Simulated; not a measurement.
System: zinc-blende MgTe (metastable phase). Method: r²SCAN (plane waves, PAW).

The same calculation (at the measured cell, 33.076 Å³/atom) with different numerical settings:

```tsv
run	k mesh	gap on the mesh (eV)	total energy (eV/atom)	rough time
1	4×4×4	3.194	-4461.6620	4 core-s
2	6×6×6	3.202	-4461.6735	6 core-s
3	8×8×8	3.202	-4461.6740	8 core-s
4	12×12×12	3.202	-4461.6741	9 core-s
5	16×16×16	3.202	-4461.6741	30 core-s
6	20×20×20	3.202	-4461.6741	60 core-s
```

In the column total energy (eV/atom) the first row differs from the last by +0.0121 and the next to last by 0.0000.

The last row is no converged limit: other settings stay fixed.

Spin–orbit coupling is not included.

The program is a quantum-chemistry and plane-wave code.
